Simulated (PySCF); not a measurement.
Molfile (atoms numbered from 1):
```
C4H3ClS
     RDKit          3D

  9  9  0  0  0  0  0  0  0  0999 V2000
    2.8938   -0.1095   -0.6679 Cl  0  0  0  0  0  0  0  0  0  0  0  0
    1.2107   -0.0194   -0.4089 C   0  0  0  0  0  0  0  0  0  0  0  0
    0.5462   -0.2361    0.7604 C   0  0  0  0  0  0  0  0  0  0  0  0
   -0.8528   -0.0718    0.6051 C   0  0  0  0  0  0  0  0  0  0  0  0
   -1.2097    0.2632   -0.6661 C   0  0  0  0  0  0  0  0  0  0  0  0
    0.1499    0.3828   -1.6938 S   0  0  0  0  0  0  0  0  0  0  0  0
    1.0429   -0.4994    1.6835 H   0  0  0  0  0  0  0  0  0  0  0  0
   -1.5649   -0.1981    1.4094 H   0  0  0  0  0  0  0  0  0  0  0  0
   -2.1989    0.4436   -1.0578 H   0  0  0  0  0  0  0  0  0  0  0  0
  1  2  1  0
  2  3  2  0
  3  4  1  0
  4  5  2  0
  5  6  1  0
  6  2  1  0
  3  7  1  0
  4  8  1  0
  5  9  1  0
M  END
```

Geometry: PBE0-D3(BJ)/def2-TZVP; GIAO shifts from PySCF 2.14.0 with density-fitted response routines, gas phase, non-relativistic, averaged over equivalent atoms.

At wB97X-D/pcSseg-2 (272 basis functions, 71 s wall time on 1 thread of an Arm Neoverse N1, shared host):
```csv
atoms,δ (ppm)
Cl1,185.2
C2,152.1
C3,136.9
C5,136.7
C4,136.6
S6,268.6
H9,7.22
H7,7.17
H8,7.13
```

Shifts are taken against calculated references (same method and geometry level): ³⁵Cl (σ = 940.66 ppm) against HCl; ¹³C (σ = 186.29 ppm) and ¹H (σ = 31.63 ppm) vs TMS; CS2 for ³³S (σ = 510.68 ppm).

Task: Predict the values at KT3/pcSseg-2 on the same geometry.

Result: 
```csv
atoms,δ at KT3/pcSseg-2,change
Cl1,201.9,+16.7
C2,136.1,-16.0
C3,124.1,-12.8
C5,121.1,-15.6
C4,123.8,-12.8
S6,249.8,-18.8
H9,6.96,-0.26
H7,7.00,-0.17
H8,7.03,-0.10
```

δ = σ(ref) − σ, references computed at the same level: ³⁵Cl (σref 942.39) against HCl; TMS for ¹³C (σref 183.24) and ¹H (σref 31.63); ³³S (σref 535.12) against CS2.

The largest change is at S6 (aromatic ring sulfur). Cost: 272 basis functions, 73 s wall time on 1 thread of an Arm Neoverse N1, shared host. The order of the carbon signals changes between the two levels.

Carbons that carry Cl, above all several Cl atoms, come out too deshielded, partly because spin–orbit coupling is missing.
